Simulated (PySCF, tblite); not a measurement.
# C₄H₉N: protonation

Wanted: protonation for C₄H₉N (`C=C(C)CN`).

Computed with tblite 0.8.0 and PySCF 2.14.0 and routines of our own; the level stands in each step. Atoms count from 0.

## 1. The system as given

14 atoms, charge 0, multiplicity 1; geometry from: start built from the parent or by distance geometry.

## 2. Relaxing the molecule with GFN2-xTB

What the job is given:

```
{"job": {"kind": "relax", "xc": "GFN2-xTB", "basis": "xTB"}, "charge": 0, "multiplicity": 1}
C     -0.881200     1.393200    -0.637500
C     -0.448100     0.211400    -0.251300
C     -1.315000    -0.794900     0.469400
C      0.980000    -0.215400    -0.494200
N      1.686900    -0.420700     0.795700
H     -1.937700     1.697100    -0.467800
H     -0.257400     2.118900    -1.153300
H     -2.352500    -0.417100     0.543500
H     -0.970700    -0.990400     1.482300
H     -1.361600    -1.735600    -0.080100
H      0.978700    -1.173100    -1.044900
H      1.512600     0.500500    -1.080500
H      1.695600     0.475300     1.297200
H      2.668800    -0.650000     0.577200
```

On the command line:

```console
$ OMP_NUM_THREADS=1 python redox_run.py task.json out
```

The driver reads the jobs from task.json and runs them one after another.

The program printed:

```text
step      E/eV     max force
  0    -436.07021    1.242
  1    -436.12284    0.886
  2    -436.13653    0.358
  3    -436.14473    0.287
  4    -436.15401    0.181
  5    -436.15675    0.148
  6    -436.15972    0.147
  7    -436.16179    0.155
  8    -436.16329    0.091
  9    -436.16391    0.071
 10    -436.16431    0.053
 11    -436.16474    0.059
 12    -436.16530    0.063
 13    -436.16599    0.075
 14    -436.16681    0.073
 15    -436.16764    0.080
 16    -436.16837    0.074
 17    -436.16897    0.066
 18    -436.16946    0.060
 19    -436.16983    0.047
 20    -436.17007    0.047
 21    -436.17021    0.026
 22    -436.17033    0.027
 23    -436.17044    0.027
 24    -436.17055    0.031
 25    -436.17064    0.022
 26    -436.17073    0.024
 27    -436.17082    0.030
 28    -436.17095    0.034
 29    -436.17110    0.040
 30    -436.17130    0.041
 31    -436.17153    0.041
 32    -436.17176    0.040
 33    -436.17195    0.033
 34    -436.17208    0.030
 35    -436.17221    0.029
 36    -436.17238    0.040
 37    -436.17258    0.041
 38    -436.17277    0.032
 39    -436.17294    0.035
 40    -436.17314    0.045
 41    -436.17340    0.049
 42    -436.17371    0.049
 43    -436.17394    0.033
 44    -436.17407    0.025
 45    -436.17418    0.033
 46    -436.17430    0.036
 47    -436.17441    0.031
 48    -436.17447    0.022
 49    -436.17452    0.018
 50    -436.17455    0.017
 51    -436.17458    0.013
 52    -436.17460    0.009
```

The steps of the relaxation: (not every step is listed)

```
step  energy from step 0 (eV)  largest force (eV/Å)
   0                   0.0000                1.2419
   1                  -0.0526                0.8862
   2                  -0.0663                0.3580
   3                  -0.0745                0.2871
   4                  -0.0838                0.1808
   5                  -0.0865                0.1482
   6                  -0.0895                0.1472
   7                  -0.0916                0.1551
   8                  -0.0931                0.0914
  11                  -0.0945                0.0595
  14                  -0.0966                0.0735
  17                  -0.0988                0.0663
  20                  -0.0999                0.0474
  23                  -0.1002                0.0267
  26                  -0.1005                0.0242
  29                  -0.1009                0.0401
  32                  -0.1016                0.0403
  35                  -0.1020                0.0293
  38                  -0.1026                0.0323
  41                  -0.1032                0.0487
  44                  -0.1039                0.0253
  47                  -0.1042                0.0312
  48                  -0.1043                0.0220
  49                  -0.1043                0.0175
  50                  -0.1043                0.0170
  51                  -0.1044                0.0130
  52                  -0.1044                0.0094
```

Close pairs (by a distance rule), those that changed most:

```
  bond  before (Å)  after (Å)  change (Å)
 C0–H5       1.112      1.077      -0.035
C3–H11       1.068      1.103      +0.035
 C3–N4       1.485      1.460      -0.025
 C2–H7       1.107      1.086      -0.020
N4–H13       1.032      1.014      -0.018
 C1–C2       1.511      1.496      -0.016
N4–H12       1.027      1.015      -0.012
 C0–H6       1.087      1.078      -0.010
```

The end geometry stands in the next job.

## 3. Infrared spectrum with GFN2-xTB

What the job is given:

```
{"job": {"kind": "ir", "xc": "GFN2-xTB", "basis": "xTB"}, "charge": 0, "multiplicity": 1}
C     -0.910798     1.387343    -0.679721
C     -0.450742     0.218511    -0.265822
C     -1.289199    -0.780205     0.466627
C      0.980314    -0.199990    -0.481291
N      1.628341    -0.410961     0.810104
H     -1.934255     1.682564    -0.520314
H     -0.289510     2.094843    -1.203652
H     -2.258306    -0.365658     0.729717
H     -0.766679    -1.094111     1.367606
H     -1.440917    -1.663415    -0.153168
H      0.998730    -1.158713    -1.010977
H      1.493990     0.547442    -1.108320
H      1.652867     0.461427     1.328761
H      2.584807    -0.720021     0.676116
```

The program printed:

```text
mode    cm-1     km/mol
  1      75.4      2.39
  2     140.5      0.08
  3     236.4      4.74
  4     263.2     50.78
  5     393.2      3.73
  6     416.1      0.83
  7     534.5      1.34
  8     710.0      2.36
  9     841.9      4.09
 10     888.4     34.97
 11     898.7     49.85
 12     961.9      3.25
 13     979.0     77.59
 14    1037.5      4.27
 15    1058.0     26.27
 16    1093.2     11.10
 17    1133.9      3.43
 18    1242.4      6.25
 19    1287.4     21.37
 20    1349.9      8.35
 21    1391.7      6.63
 22    1425.1      5.61
 23    1468.5      4.46
 24    1475.1      3.77
 25    1486.6      4.28
 26    1562.5     27.34
 27    1736.7     22.26
 28    2831.5    106.67
 29    2936.9     42.96
 30    3005.7     31.12
 31    3036.7     11.29
 32    3049.4     32.38
 33    3097.7     26.19
 34    3120.6     57.86
 35    3383.8     10.68
 36    3417.1     12.73
ZPE 322.795  H(298)-E 342.625  G(298)-E 245.465 kJ/mol  S 325.88 J/(mol K)
```

Which atoms move in the most intense modes:

```
cm⁻¹  km/mol                                  atoms
 263    50.8                     H13 46 %, H12 34 %
 888    35.0  H12 23 %, H10 15 %, H6 14 %, H11 12 %
 899    49.9              H5 36 %, H6 22 %, C0 17 %
 979    77.6                      H13 19 %, C2 14 %
2832   106.7                               H11 92 %
2937    43.0                               H10 92 %
3049    32.4                                H7 91 %
3121    57.9                       H5 58 %, H6 32 %
```

## 4. Relaxing the molecule at PBE0-D3(BJ)/def2-SVP

The job, as its differences from that of step 3:

```diff
@@ -1,2 +1,2 @@
-{"job": {"kind": "ir", "xc": "GFN2-xTB", "basis": "xTB"}, "charge": 0, "multiplicity": 1}
+{"job": {"xc": "PBE0", "basis": "def2-SVP", "d3": "d3bj", "grid": 1, "kind": "geom"}, "charge": 0, "multiplicity": 1}
 C     -0.910798     1.387343    -0.679721
```

The program printed:

```text
step   0  E = -212.16289193  max force = 0.016538
step   1  E = -212.16442059  max force = 0.002096
step   2  E = -212.16445674  max force = 0.000169
step   3  E = -212.16446790  max force = 0.000306
optimisation converged
```

Wall time 28 s (1 thread of Arm Neoverse N1, shared host); peak memory 0.48 GiB.

Along the way:

```
step  energy from step 0 (eV)  largest force component (eV/Å)
   0                   0.0000                          0.8504
   1                  -0.0416                          0.1078
   2                  -0.0426                          0.0087
   3                  -0.0429                          0.0157
```

Close pairs (by a distance rule), those that changed most:

```
  bond  before (Å)  after (Å)  change (Å)
 C0–H5       1.077      1.094      +0.017
 C0–H6       1.078      1.094      +0.017
 C0–C1       1.323      1.338      +0.015
 C2–H9       1.090      1.104      +0.014
 C2–H8       1.088      1.100      +0.013
 C2–H7       1.086      1.099      +0.012
C3–H10       1.095      1.105      +0.010
 C3–N4       1.460      1.452      -0.008
```

The end geometry stands in the next job.

```
                         at the end point                value
  point group (found at 0.08 Å tolerance)                   C1
rotational constants (GHz, main isotopes)  7.499, 3.891, 2.914
                        dipole moment (D)                 1.21
```

## 5. Harmonic vibrations (C4H9N): PBE0-D3(BJ)/def2-SVP

What the job is given:

```
{"job": {"xc": "PBE0", "basis": "def2-SVP", "d3": "d3bj", "grid": 2, "kind": "hessian"}, "charge": 0, "multiplicity": 1}
C     -0.932977     1.405911    -0.659610
C     -0.460246     0.227650    -0.237691
C     -1.292852    -0.769468     0.508338
C      0.973089    -0.169360    -0.488469
N      1.661109    -0.456137     0.758059
H     -1.972695     1.700134    -0.490039
H     -0.294155     2.113243    -1.196933
H     -2.292971    -0.379203     0.741916
H     -0.783831    -1.059738     1.439723
H     -1.409945    -1.693410    -0.083714
H      0.974705    -1.096497    -1.090209
H      1.453411     0.609952    -1.115078
H      1.794303     0.402804     1.288304
H      2.586033    -0.839115     0.579562
```

The program printed:

```text
coarse grid: 10992 points
cycle   1  E = -212.0946832681  dE =  3.289e-01  |g| = 4.022e-01  |ddm| = 3.623e+00
cycle   2  E = -212.0906634530  dE =  4.020e-03  |g| = 4.366e-01  |ddm| = 8.856e-01
cycle   3  E = -212.1371840012  dE = -4.652e-02  |g| = 3.908e-02  |ddm| = 4.727e-01
cycle   4  E = -212.1374172963  dE = -2.333e-04  |g| = 2.071e-02  |ddm| = 5.571e-02
cycle   5  E = -212.1375147697  dE = -9.747e-05  |g| = 5.203e-03  |ddm| = 2.386e-02
cycle   6  E = -212.1375201192  dE = -5.349e-06  |g| = 2.634e-03  |ddm| = 7.291e-03
final grid: 104176 points
cycle   7  E = -212.1644548076  dE = -2.171e-05  |g| = 7.746e-03  |ddm| = 2.556e-02
cycle   8  E = -212.1644475098  dE =  7.298e-06  |g| = 9.595e-03  |ddm| = 1.608e-02
cycle   9  E = -212.1644695294  dE = -2.202e-05  |g| = 1.267e-03  |ddm| = 8.936e-03
cycle  10  E = -212.1644699495  dE = -4.201e-07  |g| = 1.914e-04  |ddm| = 1.385e-03
cycle  11  E = -212.1644699570  dE = -7.514e-09  |g| = 8.339e-05  |ddm| = 2.537e-04
cycle  12  E = -212.1644699586  dE = -1.586e-09  |g| = 1.364e-05  |ddm| = 9.439e-05
cycle  13  E = -212.1644699586  dE = -4.320e-11  |g| = 1.566e-06  |ddm| = 1.882e-05
converged SCF energy = -212.1644699586

mode    cm-1
  1      94.5
  2     181.8
  3     254.3
  4     287.8
  5     414.1
  6     425.7
  7     563.4
  8     726.8
  9     801.2
 10     854.4
 11     924.2
 12     937.8
 13     971.7
 14    1045.0
 15    1053.2
 16    1116.3
 17    1175.0
 18    1293.5
 19    1318.2
 20    1381.0
 21    1410.8
 22    1428.9
 23    1439.0
 24    1464.4
 25    1476.8
 26    1632.3
 27    1752.7
 28    2987.9
 29    3048.2
 30    3063.6
 31    3133.6
 32    3156.5
 33    3173.8
 34    3256.0
 35    3543.5
 36    3632.4
ZPE 331.486  H(298)-E 350.758  G(298)-E 254.835 kJ/mol  S 321.73 J/(mol K)
```

Wall time 6.4 min (1 thread of Arm Neoverse N1, shared host); peak memory 1.6 GiB.

Zero-point energy 331.49 kJ/mol (xTB gave 322.80).

## 6. Single point (C₄H₉N): wB97X-D3(BJ)/def2-TZVP

Geometry: PBE0-D3(BJ)/def2-SVP.

The job, as its differences from that of step 5:

```diff
@@ -1,2 +1,2 @@
-{"job": {"xc": "PBE0", "basis": "def2-SVP", "d3": "d3bj", "grid": 2, "kind": "hessian"}, "charge": 0, "multiplicity": 1}
+{"job": {"kind": "sp", "xc": "wB97X", "basis": "def2-TZVP", "d3": "d3bj", "grid": 2}, "charge": 0, "multiplicity": 1}
 C     -0.932977     1.405911    -0.659610
```

The program printed:

```text
coarse grid: 10992 points
cycle   1  E = -212.7458235212  dE =  5.532e-01  |g| = 3.306e-01  |ddm| = 2.544e+00
cycle   2  E = -212.7652469327  dE = -1.942e-02  |g| = 2.254e-01  |ddm| = 4.684e-01
cycle   3  E = -212.7749211323  dE = -9.674e-03  |g| = 4.337e-02  |ddm| = 1.668e-01
cycle   4  E = -212.7753596347  dE = -4.385e-04  |g| = 1.233e-02  |ddm| = 5.977e-02
cycle   5  E = -212.7753989325  dE = -3.930e-05  |g| = 3.540e-03  |ddm| = 1.800e-02
cycle   6  E = -212.7754026970  dE = -3.765e-06  |g| = 6.720e-04  |ddm| = 6.279e-03
final grid: 104176 points
cycle   7  E = -212.7575852170  dE = -4.510e-05  |g| = 2.775e-03  |ddm| = 4.488e-02
cycle   8  E = -212.7575864218  dE = -1.205e-06  |g| = 1.813e-03  |ddm| = 5.540e-03
cycle   9  E = -212.7575871412  dE = -7.195e-07  |g| = 3.449e-04  |ddm| = 1.420e-03
cycle  10  E = -212.7575871683  dE = -2.708e-08  |g| = 1.806e-04  |ddm| = 5.924e-04
cycle  11  E = -212.7575871764  dE = -8.107e-09  |g| = 2.551e-05  |ddm| = 1.621e-04
converged SCF energy = -212.7575871764
```

Run time: 26 s. Hardware: 1 thread of Arm Neoverse N1, shared host; peak memory 0.7 GiB.

Orbitals, density, ELF and potential are computed afterwards from the orbital file.

Frontier orbitals at wB97X/def2-TZVP, with the share of their density that lies nearest to each atom:

```
orbital  energy (eV)                                                       lies on
   HOMO        -9.50                               C0, C1 about 31 % each; N4 10 %
   LUMO         2.45  C0, C1 about 20 % each; H13 12 %; H5, H6, H10 about 8 % each
```

ELF in a plane through or near 7 of the atoms.

Ten even steps from '0' (0.00) to '9' (1.00):
```
0000000000000000000000000000
0000000000000000000000000000
0000000000000000000000000000
0000000000000079971000000000
0000000000000199993000000000
0000000014730099994233100000
0000000015872059976899710000
0000000002674125158999930000
0000012112455558847999810000
0000688767856822431010000000
0001899973864556741100000000
0000799987851057469998400000
0000256678840164449999700000
0000000257600699758998400000
0000000023100687523453000000
0000000000000242100000000000
0000000000000000000000000000
0000000000000000000000000000
0000000000000000000000000000
0000000000000000000000000000
```
The map spans 10.7 Å across and 9.8 Å up, centred on the molecule. Atoms in the plane (x, y in Å): C0 (1.3, 1.3), C1 (0.5, 0.2), C2 (1.0, -1.2), H5 (2.3, 1.2), H6 (0.9, 2.3), H7 (2.1, -1.2), H13 (-2.7, -0.4).

log10 of the density (e/Å³) in the same plane.

Values, 10 rows by 14 columns:
```
-4.0 -4.0 -4.0 -4.0 -4.0 -4.0 -4.0 -4.0 -4.0 -4.0 -4.0 -4.0 -4.0 -4.0
-4.0 -4.0 -4.0 -4.0 -4.0 -4.0 -3.5 -2.8 -2.6 -3.0 -3.6 -4.0 -4.0 -4.0
-4.0 -4.0 -4.0 -3.9 -2.9 -2.5 -2.3 -1.2 -0.6 -1.4 -2.3 -3.0 -4.0 -4.0
-4.0 -4.0 -3.8 -2.9 -1.8 -1.1 -1.2 -0.6  0.2 -0.2 -0.7 -1.8 -3.2 -4.0
-4.0 -3.8 -2.4 -1.6 -0.9 -0.3 -0.3 -0.1  0.4  0.0 -0.5 -1.6 -3.1 -4.0
-4.0 -3.3 -1.6 -0.2  0.4  0.4 -0.2  0.1  0.1 -0.8 -1.4 -2.3 -3.5 -4.0
-4.0 -3.6 -2.1 -1.1 -0.5 -0.5 -1.1 -0.2  1.3  0.2 -0.5 -1.9 -3.4 -4.0
-4.0 -4.0 -3.5 -2.7 -2.1 -2.0 -1.8 -0.7 -0.6 -1.1 -1.6 -2.5 -3.8 -4.0
-4.0 -4.0 -4.0 -4.0 -3.9 -3.6 -3.0 -2.3 -2.3 -2.7 -3.2 -3.8 -4.0 -4.0
-4.0 -4.0 -4.0 -4.0 -4.0 -4.0 -4.0 -4.0 -4.0 -4.0 -4.0 -4.0 -4.0 -4.0
```
The map spans 10.7 Å across and 9.8 Å up, centred on the molecule. Atoms in the plane (x, y in Å): C0 (1.3, 1.3), C1 (0.5, 0.2), C2 (1.0, -1.2), H5 (2.3, 1.2), H6 (0.9, 2.3), H7 (2.1, -1.2), H13 (-2.7, -0.4).

On the surface of density 0.002 e/bohr³ the electrostatic potential runs from -1.39 V near N4 to 1.38 V near H13.

## 7. Relaxing the molecule with GFN2-xTB

This step treats C₄H₁₀N+, `C=C(C)C[NH3+]`.

What the job is given:

```
{"job": {"kind": "relax", "xc": "GFN2-xTB", "basis": "xTB"}, "charge": 1, "multiplicity": 1}
C     -0.916700     1.399800    -0.664900
C     -0.471000     0.236300    -0.260700
C     -1.275400    -0.777100     0.511500
C      0.970600    -0.154700    -0.509100
N      1.657900    -0.460000     0.769400
H     -1.983700     1.698400    -0.498800
H     -0.293700     2.119100    -1.207900
H     -2.281500    -0.370200     0.746900
H     -0.774800    -1.066600     1.438500
H     -1.419300    -1.696100    -0.078400
H      0.967800    -1.100500    -1.097100
H      1.445000     0.603200    -1.115200
H      1.783100     0.405100     1.304900
H      2.593500    -0.841000     0.570700
H      1.259900    -1.227500     1.311100
```

The program printed:

```text
step      E/eV     max force
  0    -438.31647    1.819
  1    -438.41607    1.320
  2    -438.45752    0.687
  3    -438.48504    0.464
  4    -438.50037    0.328
  5    -438.50955    0.250
  6    -438.51335    0.134
  7    -438.51479    0.109
  8    -438.51612    0.114
  9    -438.51768    0.132
 10    -438.51894    0.095
 11    -438.51971    0.061
 12    -438.52020    0.053
 13    -438.52062    0.067
 14    -438.52100    0.050
 15    -438.52130    0.044
 16    -438.52156    0.039
 17    -438.52181    0.045
 18    -438.52205    0.038
 19    -438.52227    0.037
 20    -438.52251    0.044
 21    -438.52279    0.051
 22    -438.52310    0.048
 23    -438.52342    0.041
 24    -438.52376    0.052
 25    -438.52414    0.058
 26    -438.52454    0.065
 27    -438.52494    0.050
 28    -438.52535    0.053
 29    -438.52582    0.056
 30    -438.52637    0.066
 31    -438.52694    0.065
 32    -438.52747    0.064
 33    -438.52806    0.060
 34    -438.52884    0.077
 35    -438.52966    0.088
 36    -438.53019    0.060
 37    -438.53041    0.030
 38    -438.53052    0.025
 39    -438.53061    0.024
 40    -438.53067    0.024
 41    -438.53070    0.025
 42    -438.53073    0.016
 43    -438.53076    0.010
 44    -438.53078    0.012
 45    -438.53080    0.009
```

Along the way: (not every step is listed)

```
step  energy from step 0 (eV)  largest force (eV/Å)
   0                   0.0000                1.8185
   1                  -0.0996                1.3197
   2                  -0.1411                0.6873
   3                  -0.1686                0.4642
   4                  -0.1839                0.3279
   5                  -0.1931                0.2496
   6                  -0.1969                0.1344
   7                  -0.1983                0.1089
   8                  -0.1997                0.1137
  11                  -0.2032                0.0608
  14                  -0.2045                0.0498
  17                  -0.2053                0.0446
  20                  -0.2060                0.0436
  23                  -0.2070                0.0414
  26                  -0.2081                0.0650
  29                  -0.2094                0.0562
  32                  -0.2110                0.0645
  35                  -0.2132                0.0883
  38                  -0.2141                0.0251
  40                  -0.2142                0.0241
  41                  -0.2142                0.0248
  42                  -0.2143                0.0161
  43                  -0.2143                0.0104
  44                  -0.2143                0.0120
  45                  -0.2143                0.0095
```

Distances of close pairs at the start and the end, largest changes first:

```
  bond  before (Å)  after (Å)  change (Å)
 C0–H5       1.120      1.075      -0.045
 C2–H7       1.111      1.085      -0.025
C3–H10       1.114      1.092      -0.021
 C3–N4       1.483      1.503      +0.020
 C0–H6       1.096      1.076      -0.019
 C0–C1       1.310      1.323      +0.013
 C2–H9       1.101      1.089      -0.013
C3–H11       1.080      1.090      +0.010
```

The end geometry stands in the next job.

(Continued in part 2 of 3.)
